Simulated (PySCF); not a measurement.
Gas-phase reaction: CF₄ + 2 C₂H₅F = C₂HF₃ + 3 CH₃F

Computed with PySCF and rigid-rotor harmonic-oscillator thermochemistry at 1 bar. † marks an energy on the PBE0/def2-TZVP geometry and frequencies; other levels use their own. 6-31G* has spherical d functions here. All species are closed-shell singlets.

PBE0/def2-TZVP gives ΔH°(298 K) = 281 kJ.

Question: What do LDA/def2-TZVP†, HF/6-31G*, M06-2X/def2-TZVP† give?

Answer: LDA/def2-TZVP†: 315 kJ; HF/6-31G*: 318 kJ; M06-2X/def2-TZVP†: 277 kJ. For scale, ΔH°(298 K) is 281 kJ at this level, 281 kJ at ωB97M-V/def2-TZVP†, and runs from 187 to 328 kJ over the 20 levels computed († marks an energy on the PBE0/def2-TZVP geometry).
